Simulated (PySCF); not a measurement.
CHCl$_{3}$, triplet, at the geometry of the source list (a higher spin typed on purpose: for a closed-shell molecule this is an excited state). Base run: HF/3-21G (PySCF).

The PySCF input:
```python
from pyscf import gto, scf

mol = gto.Mole()
mol.atom = '''
    Cl   -0.800000    1.481100   -0.435100
    C     0.002900    0.001100    0.115800
    Cl   -0.902500   -1.429700   -0.405600
    Cl    1.668900   -0.063700   -0.483400
    H     0.030600    0.011200    1.208400
'''
mol.basis = '3-21g'
mol.charge = 0
mol.spin = 2
mol.verbose = 4
mol.build()

mf = scf.UHF(mol)
mf.kernel()
mf.analyze()
```

The base run was repeated with changes; each row names its change, and settings that it needs were set with it.

```tsv
change	ΔE vs base (kcal/mol)	<S^2>	SCF cycles	outcome
base	0.000	2.036	14	converged
reference = restricted open-shell	5.09	2.000	14	converged
charge = 2; multiplicity = 3	529.5	2.042	17	converged
charge = 1; multiplicity = 4	(withheld)	(withheld)	21	converged
charge = 2; multiplicity = 3; reference = restricted open-shell	535.9	2.000	14	converged
charge = 0; multiplicity = 1	-181.9	0.000	9	converged
charge = -1; multiplicity = 2	-136.0	0.760	11	converged
charge = 0; multiplicity = 7	-	-	50	not converged
charge = 0; multiplicity = 5	-	-	50	not converged
charge = 1; multiplicity = 4; reference = restricted open-shell	279.2	3.750	18	converged
charge = 1; multiplicity = 2	(withheld)	(withheld)	16	converged
```

Question: Complete the blanks.

Answer: 
- charge = 1; multiplicity = 4, ΔE vs base (kcal/mol): 270.6
- charge = 1; multiplicity = 4, <S^2>: 3.804
- charge = 1; multiplicity = 2, ΔE vs base (kcal/mol): 103.3
- charge = 1; multiplicity = 2, <S^2>: 0.774

Open shells are given as the SCF converged; they aren't shown to be the lowest states, and a large step between rows can be another state.

All states are at the same geometry, so the differences are vertical. Another spin state of an ion may lie lower. Anions depend strongly on diffuse functions, and one that lies above the neutral species isn't bound at this level. A row whose <S^2> is well above S(S+1) is a mixture of spin states.
